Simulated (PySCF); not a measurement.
Gas-phase reaction: CH3SiF3 + CH3 = SiH2F + CH3CHF2

Computed with PySCF (xtb for GFN2) and rigid-rotor harmonic-oscillator thermochemistry at 1 bar. † marks an energy on the PBE0/def2-TZVP geometry and frequencies; other levels use their own. CCSD(T) freezes the core. Open shells (unrestricted): CH3 (multiplicity 2), SiH2F (multiplicity 2); the rest are closed-shell singlets. GFN2 has no spin-polarisation term. B3LYP is the form with VWN-RPA correlation. SiH2F: computed as isolated molecules; such fragments, hydroxides, amides, oligomers or adducts are transient or little studied in the gas. CCSD(T) isn't extrapolated to the basis-set limit.

```json
[
 {"level": "B3LYP/def2-TZVP†", "ΔH°(298 K), kJ": "___"},
 {"level": "CCSD(T)/def2-SVP†", "ΔH°(298 K), kJ": "372"},
 {"level": "CCSD(T)/def2-TZVPP†", "ΔH°(298 K), kJ": "437"},
 {"level": "GFN2-xTB", "ΔH°(298 K), kJ": "___"},
 {"level": "PBE/def2-SVP", "ΔH°(298 K), kJ": "335"},
 {"level": "PBE/def2-TZVP†", "ΔH°(298 K), kJ": "388"},
 {"level": "LDA/def2-TZVP†", "ΔH°(298 K), kJ": "___"},
 {"level": "ωB97M-V/def2-TZVP†", "ΔH°(298 K), kJ": "___"},
 {"level": "ωB97X-V/def2-TZVP†", "ΔH°(298 K), kJ": "416"}
]
```

**Question.** What belongs in the gaps?

**Answer.** 
- B3LYP/def2-TZVP†, ΔH°(298 K), kJ: 419
- GFN2-xTB, ΔH°(298 K), kJ: 188
- LDA/def2-TZVP†, ΔH°(298 K), kJ: 373
- ωB97M-V/def2-TZVP†, ΔH°(298 K), kJ: 431
